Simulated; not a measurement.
Born–Oppenheimer molecular dynamics of C$_{2}$H$_{4}$F$_{2}$N$_{2}$ (10 atoms, charge 0, multiplicity 1). It goes on from the last frame of an earlier run, with new velocities.

The calculation used UKS PBE-D4/STO-3G.

- ensemble: NVT, Nosé–Hoover chain
- time step: 1 fs
- steps asked: 212
- set temperature: 2000 K
- thermostat: time constant 300 fs, chain length 1
- temperature schedule: 52 steps to 2000 K, then 159 steps to 10 K
- seed: 109719

Frames 1 fs apart, positions in Å.

Velocities at 10.0 fs (Å/ps):

```
F -1.89 -0.05 7.35
C -9.01 8.35 5.23
F 4.28 1.44 -4.90
N 1.99 -0.55 -7.49
C -0.06 6.18 1.42
N 9.44 -1.86 -2.95
H -18.03 11.29 -35.38
H -16.15 -57.93 27.13
H -3.47 -54.14 14.29
H -58.26 -65.22 13.50
```

```xyz
10
Properties=species:S:1:pos:R:3 time_fs=10.0 energy_less_start_eV=0.826 T=1203
F 0.604 -1.973 0.348
C 0.660 -0.781 -0.238
F 1.786 -0.646 -0.942
N -0.532 -0.244 -0.901
C -0.728 0.712 0.257
N 0.613 0.251 0.821
H -1.279 -1.013 -1.094
H -1.570 0.681 0.984
H -0.680 1.754 -0.197
H 1.361 0.963 0.603
10
Properties=species:S:1:pos:R:3 time_fs=11.0 energy_less_start_eV=1.100 T=959
F 0.602 -1.974 0.356
C 0.651 -0.773 -0.233
F 1.791 -0.644 -0.947
N -0.531 -0.244 -0.909
C -0.728 0.719 0.258
N 0.622 0.250 0.819
H -1.295 -0.997 -1.127
H -1.588 0.621 1.011
H -0.685 1.698 -0.180
H 1.304 0.900 0.615
10
Properties=species:S:1:pos:R:3 time_fs=12.0 energy_less_start_eV=1.463 T=670
F 0.600 -1.977 0.364
C 0.643 -0.764 -0.228
F 1.798 -0.643 -0.954
N -0.532 -0.246 -0.918
C -0.728 0.725 0.260
N 0.628 0.247 0.820
H -1.307 -0.974 -1.155
H -1.599 0.558 1.030
H -0.693 1.662 -0.164
H 1.286 0.877 0.617
10
Properties=species:S:1:pos:R:3 time_fs=13.0 energy_less_start_eV=1.128 T=936
F 0.598 -1.982 0.372
C 0.636 -0.756 -0.222
F 1.805 -0.642 -0.961
N -0.536 -0.247 -0.929
C -0.729 0.728 0.263
N 0.629 0.243 0.823
H -1.314 -0.944 -1.176
H -1.599 0.499 1.035
H -0.705 1.665 -0.156
H 1.324 0.911 0.603
10
Properties=species:S:1:pos:R:3 time_fs=14.0 energy_less_start_eV=0.827 T=1211
F 0.596 -1.988 0.380
C 0.632 -0.749 -0.217
F 1.813 -0.642 -0.969
N -0.540 -0.247 -0.940
C -0.731 0.728 0.268
N 0.627 0.240 0.829
H -1.320 -0.912 -1.191
H -1.586 0.446 1.025
H -0.720 1.709 -0.158
H 1.390 0.974 0.580
10
Properties=species:S:1:pos:R:3 time_fs=15.0 energy_less_start_eV=0.947 T=1118
F 0.593 -1.994 0.389
C 0.629 -0.744 -0.214
F 1.821 -0.642 -0.978
N -0.546 -0.246 -0.950
C -0.733 0.725 0.273
N 0.625 0.238 0.837
H -1.329 -0.885 -1.202
H -1.562 0.402 1.002
H -0.740 1.774 -0.158
H 1.451 1.033 0.559
10
Properties=species:S:1:pos:R:3 time_fs=16.0 energy_less_start_eV=1.215 T=878
F 0.591 -2.002 0.397
C 0.629 -0.742 -0.213
F 1.829 -0.641 -0.986
N -0.551 -0.244 -0.961
C -0.736 0.721 0.277
N 0.624 0.241 0.846
H -1.345 -0.866 -1.211
H -1.533 0.367 0.971
H -0.766 1.835 -0.149
H 1.488 1.071 0.544
10
Properties=species:S:1:pos:R:3 time_fs=17.0 energy_less_start_eV=1.333 T=773
F 0.588 -2.010 0.405
C 0.632 -0.742 -0.213
F 1.836 -0.642 -0.995
N -0.557 -0.240 -0.971
C -0.739 0.719 0.280
N 0.625 0.248 0.857
H -1.369 -0.858 -1.217
H -1.508 0.339 0.940
H -0.795 1.877 -0.125
H 1.496 1.083 0.537
10
Properties=species:S:1:pos:R:3 time_fs=18.0 energy_less_start_eV=1.158 T=938
F 0.586 -2.018 0.412
C 0.636 -0.745 -0.215
F 1.844 -0.642 -1.003
N -0.562 -0.234 -0.980
C -0.741 0.719 0.279
N 0.627 0.258 0.868
H -1.398 -0.858 -1.218
H -1.497 0.314 0.918
H -0.828 1.892 -0.086
H 1.474 1.067 0.539
10
Properties=species:S:1:pos:R:3 time_fs=19.0 energy_less_start_eV=0.765 T=1295
F 0.583 -2.026 0.420
C 0.643 -0.751 -0.219
F 1.850 -0.643 -1.011
N -0.568 -0.227 -0.989
C -0.742 0.721 0.276
N 0.630 0.272 0.880
H -1.425 -0.862 -1.213
H -1.503 0.291 0.908
H -0.861 1.879 -0.033
H 1.423 1.028 0.550
10
Properties=species:S:1:pos:R:3 time_fs=20.0 energy_less_start_eV=0.523 T=1500
F 0.581 -2.034 0.426
C 0.652 -0.759 -0.224
F 1.856 -0.645 -1.019
N -0.574 -0.218 -0.998
C -0.743 0.724 0.271
N 0.634 0.288 0.891
H -1.444 -0.866 -1.200
H -1.523 0.271 0.910
H -0.895 1.840 0.029
H 1.356 0.976 0.566
10
Properties=species:S:1:pos:R:3 time_fs=21.0 energy_less_start_eV=0.777 T=1286
F 0.578 -2.041 0.432
C 0.662 -0.768 -0.229
F 1.862 -0.646 -1.026
N -0.579 -0.208 -1.006
C -0.743 0.727 0.265
N 0.636 0.304 0.903
H -1.452 -0.867 -1.178
H -1.548 0.255 0.915
H -0.928 1.790 0.095
H 1.295 0.935 0.578
```

Of the whole run (212 fs, mean temperature of the second half 1089 K): The conserved energy wandered by up to 8.9 meV per atom (net 3.2 meV per atom), which is poor conservation. The schedule's set-point averaged 661 K over the second half and the system 1089 K, so it lags behind the ramp. A run of 0.21 ps of so small a system gives no equilibrium averages. Limits of this set-up: minimal basis.

Time of the run: 9.5 min on 1 thread of Arm Neoverse V2 (shared host), peak memory 0.11 GiB.
